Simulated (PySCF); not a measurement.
Theory: core-valence-separated Tamm–Dancoff BHandHLYP/aug-pcX-1 (pcseg-1 on H, def2-SVPD on Cl) in PySCF, non-relativistic, gas phase, PBE0-D3(BJ)/def2-SVP geometry. No empirical shift is added; at this level the pattern usually sits a few eV under experiment.

Main lines of an unknown, eV (oscillator strength): C K: 284.9 (0.068), 285.8 (0.015), 286.2 (0.024), 286.3 (0.013), 286.5 (0.044); O K: 533.0 (0.011), 533.6 (0.040), 534.1 (0.008), 534.7 (0.010), 534.9 (0.005). Listed: the first five lines at most of each edge with a tenth or more of its strongest line's intensity; roots within 0.03 eV on the same or equivalent atoms are summed. Only the lowest roots were sought, and the top ones are left out.

Question: Which candidate gives them?
A. `[C@@H]1(COCC1)Cl`
B. `CO/C(C)=C\Cl`
C. `CO/C(C)=C/Cl`
D. `ClC[C@H]1CCO1`

Answer: D. 

- `ClC[C@H]1CCO1`: C K: 284.9 (0.068), 285.8 (0.015), 286.2 (0.024), 286.3 (0.013), 286.5 (0.044); O K: 533.0 (0.011), 533.6 (0.040), 534.1 (0.008), 534.7 (0.010), 534.9 (0.005). First C line listed at 284.9 eV, hole on the sp3 C–Cl carbon; first O line listed at 533.0 eV, hole on the cyclic ether oxygen.
- `CO/C(C)=C\Cl`: C K: 284.6 (0.051), 284.8 (0.077), 285.1 (0.059), 285.7 (0.009), 285.9 (0.011); O K: 533.8 (0.015), 534.3 (0.013), 534.8 (0.010), 535.3 (0.014), 535.7 (0.006). First C line listed at 284.6 eV, hole on the vinylic C–Cl carbon (1s→π*); first O line listed at 533.8 eV, hole on the ether oxygen.
- `CO/C(C)=C/Cl`: C K: 284.5 (0.050), 284.6 (0.078), 285.2 (0.056), 285.8 (0.016), 286.7 (0.024); O K: 533.9 (0.015), 534.3 (0.017), 534.7 (0.004), 535.4 (0.020), 535.8 (0.002). First C line listed at 284.5 eV, hole on the vinylic C–Cl carbon (1s→π*); first O line listed at 533.9 eV, hole on the ether oxygen.
- `Cl[C@@H]1CCOC1`: C K: 284.9 (0.068), 285.8 (0.017), 286.0 (0.021), 286.9 (0.032), 286.9 (0.024); O K: 533.7 (0.005), 534.3 (0.031), 534.4 (0.012), 534.8 (0.003), 535.1 (0.014). First C line listed at 284.9 eV, hole on the sp3 C–Cl carbon; first O line listed at 533.7 eV, hole on the cyclic ether oxygen.

One conformer each; other structures than these candidates weren't tested.

The values belong to the conformer `[Cl:1][CH2:2][C@H:3]1[CH2:4][CH2:5][O:6]1`: Cl1–C2–C3–C4 71°.

Time and hardware: 4 timed runs behind this (inputs of 13 atoms) needed 16 to 42 s of wall time each, on one thread of Arm Neoverse V1 or Intel Xeon Platinum 8488C (where recorded). Some hosts were shared with other jobs, which can slow a run.
